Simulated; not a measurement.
## Molecular dynamics of BHNO

Input:

```yaml
crystal:
  periodic: [false, false, false]
  atoms:
    - { symbol: "N", position_ang: [-1.683657, 0.526114, 0.082434] }
    - { symbol: B, position_ang: [-0.411932, 0.23013, -0.085053] }
    - { symbol: O, position_ang: [0.859857, -0.03633, -0.282926] }
    - { symbol: H, position_ang: [1.235732, -0.719924, 0.285545] }
magnetization:
  spin_polarized: true
  initial_magnetization: 1
basis:
  gaussian: { orbitals: def2-SVP }
hamiltonian:
  xc: pbe0
md:
  timestep: 2.0
  n_steps: 120
  ensemble: nve
  temperature: 500.0
  initial_velocities: maxwell_boltzmann
  seed: 686624
```

Launched with:

```bash
$ dft run input.yaml --threads 1 --pin off --max-ram 2048MiB --backend cpu --events-out ev --progress --plain --runs-dir out
```

It starts from a relaxed structure.

Output, in part (one step line in 2, the closing report, with atoms numbered from 0):

```
md step     0: t =     0.00 fs  T =   500.0 K  F+E_penalty+E_count = -4219.89736504 eV  E_kin = 0.129260 eV  conserved = -4219.76810504 eV  (129 SCF iters)
md step     2: t =     4.00 fs  T =   319.5 K  F+E_penalty+E_count = -4219.84814960 eV  E_kin = 0.082593 eV  conserved = -4219.76555646 eV  (60 SCF iters)
md step     4: t =     8.00 fs  T =   140.2 K  F+E_penalty+E_count = -4219.80153413 eV  E_kin = 0.036254 eV  conserved = -4219.76528043 eV  (60 SCF iters)
md step     6: t =    12.00 fs  T =   127.6 K  F+E_penalty+E_count = -4219.79777236 eV  E_kin = 0.032991 eV  conserved = -4219.76478143 eV  (62 SCF iters)
md step     8: t =    16.00 fs  T =   309.1 K  F+E_penalty+E_count = -4219.84684104 eV  E_kin = 0.079907 eV  conserved = -4219.76693371 eV  (60 SCF iters)
md step    10: t =    20.00 fs  T =   304.3 K  F+E_penalty+E_count = -4219.84567764 eV  E_kin = 0.078675 eV  conserved = -4219.76700226 eV  (60 SCF iters)
md step    12: t =    24.00 fs  T =   104.4 K  F+E_penalty+E_count = -4219.79225849 eV  E_kin = 0.026995 eV  conserved = -4219.76526328 eV  (60 SCF iters)
md step    14: t =    28.00 fs  T =    82.8 K  F+E_penalty+E_count = -4219.78577275 eV  E_kin = 0.021401 eV  conserved = -4219.76437184 eV  (51 SCF iters)
md step    16: t =    32.00 fs  T =   353.3 K  F+E_penalty+E_count = -4219.85858860 eV  E_kin = 0.091343 eV  conserved = -4219.76724583 eV  (63 SCF iters)
md step    18: t =    36.00 fs  T =   429.9 K  F+E_penalty+E_count = -4219.87823562 eV  E_kin = 0.111148 eV  conserved = -4219.76708734 eV  (50 SCF iters)
md step    20: t =    40.00 fs  T =   249.5 K  F+E_penalty+E_count = -4219.82978934 eV  E_kin = 0.064501 eV  conserved = -4219.76528877 eV  (60 SCF iters)
md step    22: t =    44.00 fs  T =   158.8 K  F+E_penalty+E_count = -4219.80595909 eV  E_kin = 0.041045 eV  conserved = -4219.76491432 eV  (62 SCF iters)
md step    24: t =    48.00 fs  T =   264.7 K  F+E_penalty+E_count = -4219.83378853 eV  E_kin = 0.068422 eV  conserved = -4219.76536685 eV  (62 SCF iters)
md step    26: t =    52.00 fs  T =   409.8 K  F+E_penalty+E_count = -4219.87325999 eV  E_kin = 0.105947 eV  conserved = -4219.76731291 eV  (61 SCF iters)
md step    28: t =    56.00 fs  T =   273.8 K  F+E_penalty+E_count = -4219.83675958 eV  E_kin = 0.070783 eV  conserved = -4219.76597619 eV  (60 SCF iters)
md step    30: t =    60.00 fs  T =    70.8 K  F+E_penalty+E_count = -4219.78323481 eV  E_kin = 0.018314 eV  conserved = -4219.76492081 eV  (51 SCF iters)
md step    32: t =    64.00 fs  T =    98.1 K  F+E_penalty+E_count = -4219.79006018 eV  E_kin = 0.025354 eV  conserved = -4219.76470580 eV  (61 SCF iters)
md step    34: t =    68.00 fs  T =   326.3 K  F+E_penalty+E_count = -4219.85161797 eV  E_kin = 0.084349 eV  conserved = -4219.76726854 eV  (64 SCF iters)
md step    36: t =    72.00 fs  T =   304.5 K  F+E_penalty+E_count = -4219.84467702 eV  E_kin = 0.078720 eV  conserved = -4219.76595705 eV  (60 SCF iters)
md step    38: t =    76.00 fs  T =   192.7 K  F+E_penalty+E_count = -4219.81506633 eV  E_kin = 0.049806 eV  conserved = -4219.76526019 eV  (60 SCF iters)
md step    40: t =    80.00 fs  T =   179.9 K  F+E_penalty+E_count = -4219.81117257 eV  E_kin = 0.046518 eV  conserved = -4219.76465479 eV  (61 SCF iters)
md step    42: t =    84.00 fs  T =   350.1 K  F+E_penalty+E_count = -4219.85677248 eV  E_kin = 0.090496 eV  conserved = -4219.76627697 eV  (85 SCF iters)
md step    44: t =    88.00 fs  T =   432.0 K  F+E_penalty+E_count = -4219.87811888 eV  E_kin = 0.111686 eV  conserved = -4219.76643333 eV  (61 SCF iters)
md step    46: t =    92.00 fs  T =   329.9 K  F+E_penalty+E_count = -4219.85204314 eV  E_kin = 0.085281 eV  conserved = -4219.76676252 eV  (61 SCF iters)
md step    48: t =    96.00 fs  T =   108.9 K  F+E_penalty+E_count = -4219.79253608 eV  E_kin = 0.028155 eV  conserved = -4219.76438093 eV  (63 SCF iters)
md step    50: t =   100.00 fs  T =   156.5 K  F+E_penalty+E_count = -4219.80630224 eV  E_kin = 0.040471 eV  conserved = -4219.76583104 eV  (50 SCF iters)
md step    52: t =   104.00 fs  T =   270.9 K  F+E_penalty+E_count = -4219.83662573 eV  E_kin = 0.070043 eV  conserved = -4219.76658261 eV  (59 SCF iters)
md step    54: t =   108.00 fs  T =   235.2 K  F+E_penalty+E_count = -4219.82693660 eV  E_kin = 0.060812 eV  conserved = -4219.76612450 eV  (60 SCF iters)
md step    56: t =   112.00 fs  T =   134.7 K  F+E_penalty+E_count = -4219.79988134 eV  E_kin = 0.034814 eV  conserved = -4219.76506775 eV  (59 SCF iters)
md step    58: t =   116.00 fs  T =   181.5 K  F+E_penalty+E_count = -4219.81224226 eV  E_kin = 0.046913 eV  conserved = -4219.76532944 eV  (63 SCF iters)
md step    60: t =   120.00 fs  T =   339.8 K  F+E_penalty+E_count = -4219.85363094 eV  E_kin = 0.087833 eV  conserved = -4219.76579783 eV  (61 SCF iters)
md step    62: t =   124.00 fs  T =   464.0 K  F+E_penalty+E_count = -4219.88702126 eV  E_kin = 0.119947 eV  conserved = -4219.76707390 eV  (51 SCF iters)
md step    64: t =   128.00 fs  T =   347.2 K  F+E_penalty+E_count = -4219.85612058 eV  E_kin = 0.089761 eV  conserved = -4219.76636003 eV  (61 SCF iters)
md step    66: t =   132.00 fs  T =   154.5 K  F+E_penalty+E_count = -4219.80459054 eV  E_kin = 0.039935 eV  conserved = -4219.76465565 eV  (60 SCF iters)
md step    68: t =   136.00 fs  T =   206.0 K  F+E_penalty+E_count = -4219.81900580 eV  E_kin = 0.053266 eV  conserved = -4219.76573997 eV  (59 SCF iters)
md step    70: t =   140.00 fs  T =   298.3 K  F+E_penalty+E_count = -4219.84372846 eV  E_kin = 0.077121 eV  conserved = -4219.76660699 eV  (58 SCF iters)
md step    72: t =   144.00 fs  T =   228.7 K  F+E_penalty+E_count = -4219.82527916 eV  E_kin = 0.059131 eV  conserved = -4219.76614859 eV  (58 SCF iters)
md step    74: t =   148.00 fs  T =    83.7 K  F+E_penalty+E_count = -4219.78643926 eV  E_kin = 0.021645 eV  conserved = -4219.76479388 eV  (62 SCF iters)
md step    76: t =   152.00 fs  T =    98.4 K  F+E_penalty+E_count = -4219.79034757 eV  E_kin = 0.025438 eV  conserved = -4219.76490976 eV  (60 SCF iters)
md step    78: t =   156.00 fs  T =   287.5 K  F+E_penalty+E_count = -4219.83976250 eV  E_kin = 0.074334 eV  conserved = -4219.76542895 eV  (60 SCF iters)
md step    80: t =   160.00 fs  T =   476.3 K  F+E_penalty+E_count = -4219.89073607 eV  E_kin = 0.123125 eV  conserved = -4219.76761090 eV  (61 SCF iters)
md step    82: t =   164.00 fs  T =   321.8 K  F+E_penalty+E_count = -4219.84909988 eV  E_kin = 0.083202 eV  conserved = -4219.76589750 eV  (60 SCF iters)
md step    84: t =   168.00 fs  T =   147.4 K  F+E_penalty+E_count = -4219.80243862 eV  E_kin = 0.038096 eV  conserved = -4219.76434272 eV  (61 SCF iters)
md step    86: t =   172.00 fs  T =   262.6 K  F+E_penalty+E_count = -4219.83352023 eV  E_kin = 0.067880 eV  conserved = -4219.76563983 eV  (61 SCF iters)
md step    88: t =   176.00 fs  T =   411.2 K  F+E_penalty+E_count = -4219.87368928 eV  E_kin = 0.106298 eV  conserved = -4219.76739141 eV  (61 SCF iters)
md step    90: t =   180.00 fs  T =   253.7 K  F+E_penalty+E_count = -4219.83136884 eV  E_kin = 0.065599 eV  conserved = -4219.76576961 eV  (60 SCF iters)
md step    92: t =   184.00 fs  T =    50.9 K  F+E_penalty+E_count = -4219.77805696 eV  E_kin = 0.013154 eV  conserved = -4219.76490260 eV  (61 SCF iters)
md step    94: t =   188.00 fs  T =    50.1 K  F+E_penalty+E_count = -4219.77730936 eV  E_kin = 0.012940 eV  conserved = -4219.76436937 eV  (55 SCF iters)
md step    96: t =   192.00 fs  T =   302.1 K  F+E_penalty+E_count = -4219.84479144 eV  E_kin = 0.078100 eV  conserved = -4219.76669146 eV  (60 SCF iters)
md step    98: t =   196.00 fs  T =   405.9 K  F+E_penalty+E_count = -4219.87229793 eV  E_kin = 0.104924 eV  conserved = -4219.76737351 eV  (62 SCF iters)
md step   100: t =   200.00 fs  T =   219.0 K  F+E_penalty+E_count = -4219.82216612 eV  E_kin = 0.056624 eV  conserved = -4219.76554176 eV  (89 SCF iters)
md step   102: t =   204.00 fs  T =   127.8 K  F+E_penalty+E_count = -4219.79722307 eV  E_kin = 0.033044 eV  conserved = -4219.76417948 eV  (61 SCF iters)
md step   104: t =   208.00 fs  T =   372.1 K  F+E_penalty+E_count = -4219.86303895 eV  E_kin = 0.096183 eV  conserved = -4219.76685567 eV  (60 SCF iters)
md step   106: t =   212.00 fs  T =   473.8 K  F+E_penalty+E_count = -4219.88989684 eV  E_kin = 0.122479 eV  conserved = -4219.76741770 eV  (60 SCF iters)
md step   108: t =   216.00 fs  T =   266.4 K  F+E_penalty+E_count = -4219.83448915 eV  E_kin = 0.068861 eV  conserved = -4219.76562777 eV  (60 SCF iters)
md step   110: t =   220.00 fs  T =    69.2 K  F+E_penalty+E_count = -4219.78248576 eV  E_kin = 0.017894 eV  conserved = -4219.76459141 eV  (61 SCF iters)
md step   112: t =   224.00 fs  T =   119.5 K  F+E_penalty+E_count = -4219.79610374 eV  E_kin = 0.030906 eV  conserved = -4219.76519795 eV  (63 SCF iters)
md step   114: t =   228.00 fs  T =   292.9 K  F+E_penalty+E_count = -4219.84221130 eV  E_kin = 0.075711 eV  conserved = -4219.76649998 eV  (57 SCF iters)
md step   116: t =   232.00 fs  T =   292.1 K  F+E_penalty+E_count = -4219.84226300 eV  E_kin = 0.075523 eV  conserved = -4219.76673953 eV  (59 SCF iters)
md step   118: t =   236.00 fs  T =   117.9 K  F+E_penalty+E_count = -4219.79534259 eV  E_kin = 0.030487 eV  conserved = -4219.76485545 eV  (62 SCF iters)
md step   120: t =   240.00 fs  T =   147.9 K  F+E_penalty+E_count = -4219.80280062 eV  E_kin = 0.038239 eV  conserved = -4219.76456173 eV  (78 SCF iters)
Total energy: -4219.80281856 eV, -155.0748932972 hartree
Atom 0 at    -1.698070     0.516459     0.063495 Å, force     0.882234    -0.142269     0.225631 eV/Å
Atom 1 at    -0.395535     0.255470    -0.021655 Å, force    -0.592690     0.287703    -0.959846 eV/Å
Atom 2 at     0.867403    -0.049663    -0.316648 Å, force    -0.808262    -0.173597     1.096870 eV/Å
Atom 3 at     1.140396    -0.645903     0.404047 Å, force     0.518718     0.028162    -0.362655 eV/Å
Dipole moment:     0.704541    -0.322783     0.229074 e Å
```

The run went to its last step. The conserved energy stayed within 1 meV per atom of its start (net change 0.89 meV per atom), so the integration is sound. The temperature averaged 0.50 of the 500 K drawn at the start: a run that starts near a minimum puts about half its kinetic energy into the potential. A step of 2 fs is long for free X–H stretches (periods near 10 fs) and can bias their spread and the temperature. A run of 0.24 ps of so small a system gives no equilibrium averages.

The same pairs are bonded in the first frame and the last. Pairs count as bonded within 1.25 times the sum of covalent radii (0.12 Å more for H–H).

Last frame:

```xyz
4
Properties=species:S:1:pos:R:3
N -1.698 0.516 0.064
B -0.396 0.256 -0.022
O 0.867 -0.050 -0.317
H 1.140 -0.646 0.404
```

The run took 3.5 min on 1 CPU thread of a shared host.
